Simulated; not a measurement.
We consider CsCl-type TlBr, described by r²SCAN50 (PAW).

The run printed, among other lines:

```
WARN output.stress: scf.exx.energy_threshold = 1e-6 eV is looser than the 2e-8 eV advised for a stress under a hybrid functional (1e-8 eV for each atom of the …
Crystal: 2 atoms, lattice volume = 64.113 Å³
Basis set: ecut = 520 eV, 1743 PW (Γ), exchange–correlation on 90×90×90 points (27 copies of the dense FFT grid, shifted against one another)
Bands: 14, of which v1, the nominal top of the filled ones, is band 10 counted from 1 (9 counted from 0)
Symmetry: 48 space group operations
Space group: Pm-3m (ITA 221), of the structure as read, at distance tolerance 4.0e-5 Å
k-points: 20 of 216
Functional: x = r2scan, c = r2scan; τ floored in thin density (d = 2e-4 eV/Å³), warm-up for x = 0.5 r2scan + 0.5 exact, c = r2scan; τ floored in thin density (d = 2e-4 eV/Å³)
SCF iter   1: F=—  HF=-14253.383254 eV  |F-HF|=—  |Δ(HF+E_count)|=         —  Δρ=5.44e-3  dr2=1.61e-2  dr2_τ=2.97e-3
SCF iter   2: F=—  HF=-14253.380183 eV  |F-HF|=—  |Δ(HF+E_count)|=   3.07e-3  Δρ=1.12e-3  dr2=8.29e-4  dr2_τ=3.55e-4
  ...
Crystal: 2 atoms, lattice volume = 64.113 Å³
Initial density: handed on by an earlier stage of this run
Functional: x = 0.5 r2scan + 0.5 exact, c = r2scan; τ floored in thin density (d = 2e-4 eV/Å³)
Crystal: 2 atoms, lattice volume = 64.113 Å³
SCF 3 converged in 7 iterations: F = -14247.130708 eV  dr2 = 2.20e-11
Crystal: 2 atoms, lattice volume = 64.113 Å³
SCF iter   2: F=—  HF=-14247.130711 eV  |F-HF|=—  |Δ(HF+E_count)|=   2.77e-9  Δρ=2.26e-6  dr2=8.77e-10  dr2_τ=2.03e-10
SCF iter   3: F=-14247.130711 eV  HF=-14247.130711 eV  |F-HF|=7.82e-11  |Δ(HF+E_count)|=  3.27e-11  Δρ=4.08e-7  dr2=1.25e-10  dr2_τ=5.83e-11
SCF 4 converged in 3 iterations: F = -14247.130711 eV  dr2 = 1.25e-10
Free energy (F): -14247.130711 eV
Internal energy: -14247.130711 eV  (E = F + TS)
E sigma→0 (E₀):  -14247.130711 eV
Fermi energy:    5.472373 eV
--- Forces (eV/Å), atoms counted from 1 ---
  atom   1  Tl    -0.00000000    -0.00000000     0.00000000
  atom   2  Br     0.00000000    -0.00000000     0.00000000
--- Stress (GPa, compression-positive) ---
        0.000018       0.000000       0.000000
        0.000000       0.000018       0.000000
        0.000000       0.000000       0.000018
  P = ⅓ Tr σ = 0.0000 GPa (0.000 kbar)
```

**Question.** Write an input file that could have produced this run (the log leaves some choices open).

**Answer.** One answer among several that fit: 
Input:
```yaml
crystal:
  lattice:
    - [4.0023564051, 0.0, 0.0]
    - [0.0, 4.0023564051, 0.0]
    - [0.0, 0.0, 4.0023564051]
  atoms:
    - { symbol: Tl, position: [0.0, 0.0, 0.0] }
    - { symbol: Br, position: [0.5, 0.5, 0.5] }
basis:
  ecutwfc: 520
  ecutrho_ratio: 4
  xc_grid: 3
kpoints:
  mp_grid: { grid: [6, 6, 6] }
hamiltonian:
  xc: r2scan50
  dispersion: none
  pseudopotentials: { kind: paw }
scf:
  occupations: { method: fermi_dirac, width: 0.01 }
  convergence: { dr2_threshold: 0.0000000002 }
output:
  forces: true
  stress: true
  eigenvalues: true
```

The PAW data were made under PBE.

The result took around 2.4 core-minutes (rough).
